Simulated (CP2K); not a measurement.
# BLYP-D3(BJ)/DZVP-MOLOPT-SR-GTH (core potential) run of CF+ (SMILES [C+]F), part 2 of 2

CP2K 2026.2. Earlier steps stand in the parts before.

## (3) The triplet at the same level

Input file molecule.xyz:

```xyz
2

C      0.492270    -0.160830     0.253170
F     -0.492270     0.160830    -0.253170
```

Input file run.inp:

```
&GLOBAL
 PROJECT run
 RUN_TYPE ENERGY
 PRINT_LEVEL MEDIUM
&END GLOBAL

&FORCE_EVAL
 METHOD QS
 &DFT
  BASIS_SET_FILE_NAME BASIS_MOLOPT
  POTENTIAL_FILE_NAME GTH_POTENTIALS
  CHARGE 1
  MULTIPLICITY 3
  SPIN_POLARIZED T
  ! Quickstep
  &QS
   METHOD GPW
   EPS_DEFAULT 1.0E-10
  &END QS
  ! real-space grids
  &MGRID
   CUTOFF 400
   REL_CUTOFF 50
   NGRIDS 4
  &END MGRID
  ! isolated system
  &POISSON
   PERIODIC NONE
   POISSON_SOLVER MULTIPOLE
  &END POISSON
  ! SCF settings
  &SCF
   SCF_GUESS ATOMIC
   EPS_SCF 1.0E-05
   MAX_SCF 40
   &OT ON
    MINIMIZER CG
    PRECONDITIONER FULL_ALL
   &END OT
   &OUTER_SCF
    EPS_SCF 1.0E-05
    MAX_SCF 5
   &END OUTER_SCF
  &END SCF
  &XC
   &XC_FUNCTIONAL BLYP
   &END XC_FUNCTIONAL
   &VDW_POTENTIAL
    POTENTIAL_TYPE PAIR_POTENTIAL
    &PAIR_POTENTIAL
     TYPE DFTD3(BJ)
     PARAMETER_FILE_NAME dftd3.dat
     REFERENCE_FUNCTIONAL BLYP
     R_CUTOFF 15
    &END PAIR_POTENTIAL
   &END VDW_POTENTIAL
  &END XC
  &PRINT
   &MOMENTS
    PERIODIC F
    REFERENCE COM
    MAX_MOMENT 1
   &END MOMENTS
   &MO_CUBES
    NLUMO 2
    NHOMO -1
    WRITE_CUBE F
   &END MO_CUBES
   &HIRSHFELD OFF
   &END HIRSHFELD
  &END PRINT
 &END DFT
 &SUBSYS
  ! vacuum box
  &CELL
   ABC [angstrom] 8 7.3 7.5
   PERIODIC NONE
  &END CELL
  &TOPOLOGY
   COORD_FILE_NAME molecule.xyz
   COORD_FILE_FORMAT XYZ
   &CENTER_COORDINATES
   &END CENTER_COORDINATES
  &END TOPOLOGY
  &KIND C
   BASIS_SET DZVP-MOLOPT-SR-GTH-q4
   POTENTIAL GTH-BLYP-q4
  &END KIND
  &KIND F
   BASIS_SET DZVP-MOLOPT-SR-GTH-q7
   POTENTIAL GTH-BLYP-q7
  &END KIND
 &END SUBSYS
&END FORCE_EVAL
```

Started as:

```console
$ OMP_NUM_THREADS=1 cp2k.psmp -i run.inp -o run.out
```

The program printed:

```text
CP2K| version string:                                       CP2K version 2026.2
 CP2K| Input file name                                                   run.inp

 GLOBAL| Basis set file name                                        BASIS_MOLOPT
 GLOBAL| Potential file name                                      GTH_POTENTIALS
 GLOBAL| Coordinate file name                                       molecule.xyz
 GLOBAL| Method name                                                        CP2K
 GLOBAL| Project name                                                        run
 GLOBAL| Run type                                                         ENERGY
 GLOBAL| FFT library                                                       FFTW3
 GLOBAL| Diagonalization library                                       ScaLAPACK
 GLOBAL| Global print level                                               MEDIUM
 GLOBAL| Total number of message passing processes                             1
 GLOBAL| Number of threads for this process                                    1
 GLOBAL| CPU model name                     Intel(R) Xeon(R) Processor @ 2.70GHz

 CELL| Volume [angstrom^3]:                                           438.000000
 CELL| Vector a [angstrom]:       8.000     0.000     0.000   |a| =     8.000000
 CELL| Vector b [angstrom]:       0.000     7.300     0.000   |b| =     7.300000
 CELL| Vector c [angstrom]:       0.000     0.000     7.500   |c| =     7.500000
 CELL| Angle (b,c), alpha [degree]:                                    90.000000
 CELL| Angle (a,c), beta  [degree]:                                    90.000000
 CELL| Angle (a,b), gamma [degree]:                                    90.000000
 CELL| Numerically orthorhombic:                                             YES
 CELL| Periodicity                                                          NONE

 GENERATE|  Preliminary Number of Bonds generated:                             0
 GENERATE|  Achieved consistency in connectivity generation.

 PW_GRID| Information for grid number                                          1
 PW_GRID| Cutoff [a.u.]                                                     49.7
 PW_GRID| spherical cutoff:                                                   NO
 PW_GRID|   Bounds   1              0      49                Points:          50
 PW_GRID|   Bounds   2              0      49                Points:          50
 PW_GRID|   Bounds   3              0      49                Points:          50
 PW_GRID| Volume element (a.u.^3)  0.2365E-01     Volume (a.u.^3)      2955.7705
 PW_GRID| Grid span                                                    HALFSPACE

 DFT| Spin unrestricted (spin-polarized) Kohn-Sham calculation               UKS
 DFT| Multiplicity                                                             3
 DFT| Number of spin states                                                    2
 DFT| Charge                                                                   1
 DFT| Self-interaction correction (SIC)                                       NO
 DFT| Cutoffs: density                                              1.000000E-10
 DFT|          gradient                                             1.000000E-10
 DFT|          tau                                                  1.000000E-10
 DFT|          cutoff_smoothing_range                               0.000000E+00
 DFT| XC density smoothing                                                  NONE
 DFT| XC derivatives                                                          PW

 FUNCTIONAL| BECKE88:
 FUNCTIONAL| LYP:

 vdW POTENTIAL|                                                   Pair Potential
 vdW POTENTIAL|          DFT-D3 (Version 3.1)
 vdW POTENTIAL|          Potential Form: S. Grimme et al, JCP 132: 154104 (2010)
 vdW POTENTIAL|          BJ Damping: S. Grimme et al, JCC 32: 1456 (2011)
 vdW POTENTIAL|          Cutoff Radius [Bohr]:                             28.35
 vdW POTENTIAL|          s6 Scaling Factor:                               1.0000
 vdW POTENTIAL|          a1 Damping Factor:                               0.4298
 vdW POTENTIAL|          s8 Scaling Factor:                               2.6996
 vdW POTENTIAL|          a2 Damping Factor:                               4.2359
 vdW POTENTIAL|          Cutoff for CN calculation:                   0.1000E-05

 QS| Method:                                                                 GPW
 QS| Density plane wave grid type                        NON-SPHERICAL FULLSPACE
 QS| Number of grid levels:                                                    4
 QS| Density cutoff [a.u.]:                                                200.0
 QS| Multi grid cutoff [a.u.]: 1) grid level                               200.0
 QS|                           2) grid level                                66.7
 QS|                           3) grid level                                22.2
 QS|                           4) grid level                                 7.4
 QS| Grid level progression factor:                                          3.0
 QS| Relative density cutoff [a.u.]:                                        25.0
 QS| Interaction thresholds: eps_pgf_orb:                                1.0E-05
 QS|                         eps_filter_matrix:                          0.0E+00
 QS|                         eps_core_charge:                            1.0E-12
 QS|                         eps_rho_gspace:                             1.0E-10
 QS|                         eps_rho_rspace:                             1.0E-10
 QS|                         eps_gvg_rspace:                             1.0E-05
[... 143 lines left out ...]
  Step     Update method      Time    Convergence         Total energy    Change
[... 7 lines left out ...]
  Decoupling Energy:                                               0.1095373507
[... 7 lines left out ...]
  Decoupling Energy:                                               0.1083846107
[... 7 lines left out ...]
  Decoupling Energy:                                               0.1083043194
[... 7 lines left out ...]
  Decoupling Energy:                                               0.1082763097
[... 7 lines left out ...]
  Decoupling Energy:                                               0.1082886298
[... 7 lines left out ...]
  Decoupling Energy:                                               0.1082876552
[... 7 lines left out ...]
  Decoupling Energy:                                               0.1082830673
[... 7 lines left out ...]
  Decoupling Energy:                                               0.1082833776
[... 7 lines left out ...]
  Decoupling Energy:                                               0.1082838877
[... 7 lines left out ...]
  Decoupling Energy:                                               0.1082830178
[... 7 lines left out ...]
  Decoupling Energy:                                               0.1082816133
[... 7 lines left out ...]
  Decoupling Energy:                                               0.1082928518
[... 7 lines left out ...]
  Decoupling Energy:                                               0.1082839285
[... 7 lines left out ...]
  Decoupling Energy:                                               0.1082817970
[... 7 lines left out ...]
  Decoupling Energy:                                               0.1082832035
[... 7 lines left out ...]
  Decoupling Energy:                                               0.1082837561
[... 7 lines left out ...]
  Decoupling Energy:                                               0.1082823456
[... 7 lines left out ...]
  Decoupling Energy:                                               0.1082848201
[... 7 lines left out ...]
  Decoupling Energy:                                               0.1082851776
[... 17 lines left out ...]
  Core Hamiltonian energy:                                     21.90926379584222
[... 4 lines left out ...]
  Total energy:                                               -29.23258014100657
[... 16 lines left out ...]
  Decoupling Energy:                                               0.1082822469
[... 7 lines left out ...]
  Decoupling Energy:                                               0.1082824908
[... 7 lines left out ...]
  Decoupling Energy:                                               0.1082813513
[... 7 lines left out ...]
  Decoupling Energy:                                               0.1082821114
[... 7 lines left out ...]
  Decoupling Energy:                                               0.1082800527
[... 7 lines left out ...]
  Decoupling Energy:                                               0.1082813710
[... 7 lines left out ...]
  Decoupling Energy:                                               0.1082811489
[... 7 lines left out ...]
  Decoupling Energy:                                               0.1082812506
[... 7 lines left out ...]
  Decoupling Energy:                                               0.1082817514
[... 7 lines left out ...]
  Decoupling Energy:                                               0.1082801252
[... 7 lines left out ...]
  Decoupling Energy:                                               0.1082810666
[... 7 lines left out ...]
  Decoupling Energy:                                               0.1082810332
[... 7 lines left out ...]
  Decoupling Energy:                                               0.1082812200
[... 7 lines left out ...]
  Decoupling Energy:                                               0.1082808736
[... 7 lines left out ...]
  Decoupling Energy:                                               0.1082812979
[... 1 line left out ...]
  Decoupling Energy:                                               0.1082812622
    30 OT CG       0.47E+00    1.7     0.00003931       -29.2328414917 -9.88E-08
  Decoupling Energy:                                               0.1082811511
     - OT LS       0.43E+00    0.9                      -29.2328415775
  Decoupling Energy:                                               0.1082811603
    31 OT CG       0.43E+00    1.7     0.00002175       -29.2328415782 -8.65E-08
  Decoupling Energy:                                               0.1082810668
     - OT LS       0.67E+00    0.9                      -29.2328416142
  Decoupling Energy:                                               0.1082810148
    32 OT CG       0.67E+00    1.6     0.00001337       -29.2328416194 -4.12E-08
  Decoupling Energy:                                               0.1082811561
     - OT LS       0.58E+00    0.9                      -29.2328416325
  Decoupling Energy:                                               0.1082811371
    33 OT CG       0.58E+00    1.7     0.00000818       -29.2328416328 -1.34E-08

  *** SCF run converged in    33 steps ***

  Electronic density on regular grids:         -9.9999999213        0.0000000787
  Core density on regular grids:               10.9999999996       -0.0000000004
  Total charge density on r-space grids:        1.0000000782
  Total charge density g-space grids:           1.0000000782

  Overlap energy of the core charge distribution:               0.00000066074371
  Self energy of the core charge distribution:                -77.99107392169240
  Core Hamiltonian energy:                                     21.90579495026535
  Hartree energy:                                              32.83112867013904
  Exchange-correlation energy:                                 -5.97803325002919
  Dispersion energy:                                           -0.00065874221864

  Total energy:                                               -29.23284163279214

  outer SCF iter =    2 RMS gradient =   0.82E-05 energy =        -29.2328416328
  outer SCF loop converged in   2 iterations or  144 steps

  Integrated spin density:                                          2.0000000000
  Integrated absolute spin density:                                 2.0361811254
  Ideal and single determinant S**2 :                    2.000000       2.005784

 !-----------------------------------------------------------------------------!
                     Mulliken Population Analysis

 #  Atom  Element  Kind  Atomic population (alpha,beta) Net charge  Spin moment
       1     C        1         2.537124     0.678244     0.784632     1.858879
       2     F        2         3.462876     3.321756     0.215368     0.141121
 # Total charge and spin        6.000000     4.000000     1.000000     2.000000

 !-----------------------------------------------------------------------------!

 ELECTRIC/MAGNETIC MOMENTS
  Reference Point [Bohr]              7.34927740      6.96598786      6.97866367
  Charges
    Electronic=    -10.00000000    Core=    11.00000000    Total=     1.00000000
  Dipoles are based on the traditional operator.
  Dipole moment [Debye]
    X=  0.2001885E+01 Y= -0.6551735E+00 Z=  0.1026903E+01  Total=      2.3433576

  Eigenvalues of the occupied subspace spin            1
 ---------------------------------------------
      -1.67329038     -1.01587933     -0.89797154     -0.88979300
      -0.81912123     -0.55729366
 Fermi Energy [eV] :  -15.164732

  Eigenvalues of the occupied subspace spin            2
 ---------------------------------------------
      -1.65903665     -0.98851157     -0.88252278     -0.85545552
 Fermi Energy [eV] :  -23.278128

  Using OT eigensolver for additional unoccupied orbitals spin            1
  Lowest Eigenvalues of the unoccupied subspace spin            1
 -----------------------------------------------------
 OT| Eigensolver reached convergence in 89 iterations
      -0.52342584     -0.12307844

  Using OT eigensolver for additional unoccupied orbitals spin            2
  Lowest Eigenvalues of the unoccupied subspace spin            2
 -----------------------------------------------------
 OT| Eigensolver reached convergence in 85 iterations
      -0.61932882     -0.44952206

 HOMO - LUMO gap [eV] :    0.921590
 HOMO - LUMO gap [eV] :    6.425334

 ENERGY| Total FORCE_EVAL ( QS ) energy [hartree]            -29.232841632792141

 MEMORY| Estimated peak process memory [MiB]                                 622

 -------------------------------------------------------------------------------
 ----                             MULTIGRID INFO                            ----
 -------------------------------------------------------------------------------
 count for grid        1:           6004          cutoff [a.u.]          200.00
 count for grid        2:           2861          cutoff [a.u.]           66.67
 count for grid        3:           1269          cutoff [a.u.]           22.22
 count for grid        4:            141          cutoff [a.u.]            7.41
 total gridlevel count  :          10275

 -------------------------------------------------------------------------------
 -                                                                             -
 -                                T I M I N G                                  -
 -                                                                             -
 -------------------------------------------------------------------------------
 SUBROUTINE                       CALLS  ASD         SELF TIME        TOTAL TIME
                                MAXIMUM       AVERAGE  MAXIMUM  AVERAGE  MAXIMUM
 CP2K                                 1  1.0    0.034    0.034  202.633  202.633
 qs_energies                          1  2.0    0.000    0.000  202.232  202.232
 scf_env_do_scf                       1  3.0    0.001    0.001  200.876  200.876
 scf_env_do_scf_inner_loop          144  4.0    0.021    0.021  197.868  197.868
 qs_ks_update_qs_env                146  5.0    0.003    0.003  159.316  159.316
 rebuild_ks_matrix                  144  6.0    0.001    0.001  159.295  159.295
 qs_ks_build_kohn_sham_matrix       144  7.0    0.049    0.049  159.294  159.294
 qs_vxc_create                      144  8.0    0.008    0.008  129.821  129.821
 fft_wrap_pw1pw2                   3556 10.1    0.133    0.133  118.489  118.489
 fft_wrap_pw1pw2_200               2248 11.7    2.125    2.125  115.210  115.210
 xc_vxc_pw_create                    73  9.0    2.630    2.630   89.187   89.187
 xc_rho_set_and_dset_create         144 10.0    8.709    8.709   85.036   85.036
 xc_pw_derive                      1302 11.0    0.046    0.046   83.591   83.591
 fft3d_s                           3557 12.1   57.999   57.999   58.039   58.039
 xc_exc_calc                         71  9.0    0.215    0.215   40.626   40.626
 -------------------------------------------------------------------------------

 -------------------------------------------------------------------------------
```

It took 3.4 min on 1 thread of Intel Xeon at 2.70GHz, shared host; peak memory 0.6 GiB.

## (4) Summary of results

The summary covers parts 1 to 2.

At BLYP-D3(BJ)/DZVP-MOLOPT-SR-GTH (core potential):

| quantity | value |
| --- | --- |
| singlet: total energy | -29.38730 Eh |
| singlet: HOMO energy | -19.68 eV |
| singlet: LUMO energy | -13.59 eV |
| singlet: HOMO–LUMO gap | 6.10 eV |
| singlet: dispersion energy | -1.73 kJ/mol |
| triplet: total energy | -29.23284 Eh |
| triplet: HOMO energy (highest over α and β) | -15.16 eV |
| triplet: dispersion energy | -1.73 kJ/mol |
| triplet: ⟨S²⟩ | 2.006 |
| vertical energy of the triplet above the singlet | 4.203 eV |

**Reading.** At this shape the triplet lies 4.20 eV (97 kcal/mol) above the singlet.
